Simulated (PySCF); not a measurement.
An unknown is described by computed data only.

Formula: C2H3NS.

- Polarisability: 49.0 au [PBE0/def2-SVPD]
- UV, strongest line: among the 10 lowest singlet transitions: S9 at 8.08 eV (154 nm, f = 0.133) [TDDFT PBE0/def2-SVPD]
- Dipole: 4.26 D [PBE0/def2-SVPD]
- 13C NMR: chemical shifts (computed TMS as zero) by class: 117.3 (1 C), 20.6 (1 C) ppm [GIAO PBE0/pcSseg-1]
- 1H NMR: chemical shifts (computed TMS as zero) by class: 2.33 (3 H) ppm [GIAO PBE0/pcSseg-1]
- Valence photoelectron: vertical ionisation energy: 9.99 eV [ΔSCF PBE0/def2-SVPD]
- UV, first state: lowest singlet excitation: 5.06 eV (245 nm, f = 0.000) [TDDFT PBE0/def2-SVPD]
- Rotational structure: rotational constants A, B, C: 16.079, 4.097, 3.336 GHz [PBE0-D3(BJ)/def2-SVP]

Electronic properties: PySCF, gas phase, density fitting. Levels stand in brackets. Geometry: PBE0-D3(BJ)/def2-SVP; no solvent, vibrations or thermal averaging. Each NMR value is the plain mean over a class of atoms that symmetry, rotation or inversion makes alike.

**Question.** Propose a structure and show how it fits.

**Answer.** Numbering: `[CH3:1][S:2][C:3]#[N:4]`. Its formula, C2H3NS, gives 2 degrees of unsaturation: 0 rings and 2 π bonds in the structure found. 2 carbons fall into 2 classes; from least to most shielded: cyano carbon [C3] (117.3 ppm), S-methyl carbon [C1] (20.6 ppm). All hydrogens form one class (2.33 ppm): methyl hydrogen. S1 is mainly HOMO→LUMO (weight 0.97); the largest Löwdin shares of the orbital it empties are 0.54 on the sulfur bonded to 2 C, 0.19 on the cyano nitrogen, 0.15 on the cyano carbon and 0.08 on the S-methyl carbon, of the orbital it fills 0.35 on the sulfur bonded to 2 C, 0.21 on the cyano nitrogen, 0.20 on the cyano carbon and 0.16 on the S-methyl carbon. The optimised geometry has point group Cs and is an asymmetric top. Structure: `CSC#N` (methyl thiocyanate). Computed isomers that give other values at the same levels: `CN=C=S` (rotational constant A: 157.335 GHz; this holds for the one conformer computed); `N#CCS` (13C chemical shifts (computed TMS as zero) by class: 121.8 (1 C), 13.8 (1 C) ppm). The assignments are read from this structure; whether some other isomer fits the data as well wasn't checked.

Wall times with 7 atoms in the input: PBE0/pcSseg-1 NMR shielding (2 runs), 3.6 to 4.3 s each; TDDFT PBE0/def2-SVPD, 9.9 s; PBE0-D3(BJ)/def2-SVP geometry optimisation (2 runs), 7.5 to 22 s each. They ran on one thread of Intel Xeon Platinum 8375C (where recorded). This isn't a like-for-like benchmark. Some hosts were shared with other jobs.
